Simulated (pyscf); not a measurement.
**Multi-bond step: `[CH2]=[C][Cl]` [doublet] + `[FH]` -> `[C]#[CH]` [doublet] + `[ClH]` + `[FH]`**

Gas phase, doublet surface, charge 0. Bonds broken: C1–H5, C2–Cl3, H6–F7. Bonds formed: Cl3–H6, H5–F7. Optimised with ωB97X-D3(BJ)/def2-SVP in PySCF.

Transition state (Å):

```xyz
7

C     -0.1660     0.5650    -1.1507
C      0.1881     0.8055     0.0110
Cl    -0.0121    -0.2773     2.0512
H     -0.3394     0.6217    -2.2167
H     -0.7004    -0.6442    -0.4884
H     -0.7192    -1.2081     1.0205
F     -1.1104    -1.5708     0.0162
```

One imaginary mode, 1332i cm⁻¹; descent along it reached the two sides named, in the forms told below.

| bond | change | reactant side (Å) | saddle | product side |
|---|---|---|---|---|
| C1–H5 | breaks | 1.098 | 1.479 | 2.076 |
| C2–Cl3 | breaks | 1.695 | 2.318 | 2.501 |
| H6–F7 | breaks | 0.928 | 1.137 | 1.746 |
| Cl3–H6 | forms | 2.367 | 1.558 | 1.309 |
| H5–F7 | forms | 2.267 | 1.132 | 0.947 |

Electronic energies relative to the separated reactants (kJ/mol):

| level | barrier | reaction energy | reverse barrier |
|---|---|---|---|
| ωB97X-D3(BJ)/def2-TZVP | 246.9 | +265.9 | -19.0 |
| PBE/def2-TZVP | 205.4 | +274.3 | -68.9 |
| r²SCAN/def2-TZVP | 222.2 | +267.9 | -45.7 |
| B3LYP-D3(BJ)/def2-TZVP | 226.1 | +259.9 | -33.8 |
| PBE0-D3(BJ)/def2-TZVP | 237.1 | +276.2 | -39.2 |
| M06-2X/def2-TZVP | 235.4 | +241.1 | -5.7 |
| ωB97M-D3(BJ)/def2-TZVP | 235.2 | +250.2 | -15.1 |
| HF/def2-TZVP | 356.7 | +198.5 | 158.2 |

With ωB97M-D3(BJ)/def2-TZVP energies and thermal terms (ideal gas, 1 atm, RRHO with modes under 100 cm⁻¹ raised to 100, one conformer, R ln 2 for chiral ones without a mode under 150 cm⁻¹), in kJ/mol:

| T (K) | ΔH‡ | ΔG‡ | ΔH | ΔG |
|---|---|---|---|---|
| 298 | 216.1 | 252.8 | +237.3 | +199.3 |
| 600 | 217.4 | 289.7 | +239.7 | +159.5 |
| 900 | 220.2 | 325.2 | +239.3 | +119.4 |
| 1200 | 223.5 | 359.7 | +237.9 | +79.7 |

On the product side the descent ends in a bound adduct, 59.1 kJ/mol under the separated species and 40.1 kJ/mol under the saddle at ωB97X-D3(BJ)/def2-TZVP. At ωB97X-D3(BJ)/def2-TZVP, r²SCAN, B3LYP-D3(BJ), PBE0-D3(BJ), M06-2X, ωB97M-D3(BJ) the saddle lies under the separated products, which points to a path from their complex (located at ωB97X-D3(BJ) alone), and parting the products costs more than the saddle. At PBE this geometry, a single point on another level's saddle, lies 68.9 kJ/mol under the separated products; the adduct's depth at PBE is not given, so whether a barrier from the adduct remains there is open. This saddle turned up in a search for another step; its sides and bond changes are read from the two ends of the descent. This is the saddle that the search found; another between the same sides may lie lower. C₂H has a Π state close over its Σ ground state, and the state reached was not checked.
